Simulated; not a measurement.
Job for the program: R-CCSD(T)/aug-cc-pV(T+d)Z on SiH4 (SMILES [SiH4]). Files ending in .json are basis or fitting sets from the Basis Set Exchange.

Input:
```yaml
crystal:
  periodic: [false, false, false]
  atoms:
    - {symbol: Si, position_ang: [0.01950244, 0.15673216, 3.41009185]}
    - {symbol: H, position_ang: [0.83539868, 1.26625768, 2.87322551]}
    - {symbol: H, position_ang: [-1.36150382, 0.24779467, 2.88510926]}
    - {symbol: H, position_ang: [-0.01570407, 0.23435053, 4.88886131]}
    - {symbol: H, position_ang: [0.60912343, -1.14017927, 3.00673660]}
basis:
  gaussian:
    orbitals: aug-cc-pV_T+d_Z.json
magnetization: {spin_polarized: false}
correlation: {method: ccsd_t, electrons: outside_noble_gas}
scf: {lower_state_search: off}
```

Task: Predict the final total energy.

Result: -291.4428 hartree (reference determinant -291.2638, T1 diagnostic 0.011).

Task: How many basis functions does it have, and what does it roughly cost on one machine?

Result: 147 functions; roughly 5 core-seconds.
